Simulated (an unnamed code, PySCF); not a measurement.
System: C5H6N, net charge 0, doublet state. It need not be the lowest isomer of its formula. 
Geometry from a B3LYP-D3(BJ)/def2-TZVP (unnamed code) optimisation:
```
C
C 1 1.3735
H 2 1.0785 1 125.32
N 1 1.3876 2 106.76 3 180.00
H 4 1.0040 1 125.68 2 -180.00
C 4 1.3573 5 125.92 1 -180.00
C 6 1.3599 4 111.24 5 180.00
H 7 1.0753 6 127.94 4 -180.00
C 1 1.4883 2 131.43 3 0.00
H 9 1.0894 1 109.48 2 0.00
H 9 1.0941 10 107.66 1 -122.09
H 9 1.0941 10 107.66 11 -115.83
```
Charge 0, spin multiplicity 2.
Markedly spin-contaminated UHF reference, which strains HF, MP2 and, less, CCSD(T): Cc1cc[c][nH]1.

Quantity: enthalpy of formation at 298 K (from the atomisation energy, B3LYP-D3(BJ)/def2-TZVP harmonic zero-point and thermal terms from PySCF, and the atoms' enthalpies of formation in the G2/97 table; no spin-orbit terms, and no core term in the frozen-core levels), in eV. Correlated levels leave the core frozen unless marked. UHF or UKS for open shells. No spin-orbit coupling. No relativistic terms. The coupled-cluster limit lacks core correlation, which all-electron functionals hold. CBS(X,Y): correlation extrapolated as X^-3; Hartree-Fock from the larger set. The bracket is a focal-point correction in the basis named.

```tsv
level	program	enthalpy of formation at 298 K (eV)
HF/STO-3G	unnamed code	12.70
HF/6-31G*	unnamed code	19.15
HF-D4/def2-TZVPD	PySCF + dftd4	17.91
PBE-D3(BJ)/def2-TZVPD	unnamed code + dftd3	1.42
BLYP/def2-TZVPD	unnamed code	3.98
r2SCAN/def2-TZVPD	unnamed code	3.30
B97M-V/def2-TZVPD	unnamed code	3.56
B3LYP-D4/def2-TZVPD	unnamed code + dftd4	3.51
PBE0-D4/def2-TZVP	unnamed code + dftd4	2.70
BHLYP-D3(BJ)/def2-TZVPD	unnamed code + dftd3	5.37
TPSSh-D3(BJ)/def2-TZVPD	PySCF + dftd3	3.32
TPSSh/def2-TZVPD	PySCF	3.63
M06-2X/def2-TZVPD	PySCF	3.59
B2GP-PLYP-D4/def2-TZVPD	unnamed code + dftd4	4.24
MP2/6-31G	unnamed code	11.43
MP2/6-31G*	unnamed code	7.48
CCSD/6-31G	unnamed code	11.87
CCSD/cc-pVDZ	unnamed code	8.93
CCSD(T)/6-31G*	unnamed code	8.30
CCSD(T)/cc-pVDZ	unnamed code	8.15
RI-MP2/CBS(cc-pVTZ,cc-pVQZ)+[CCSD(T)-MP2]/cc-pVTZ	unnamed code	3.91
```
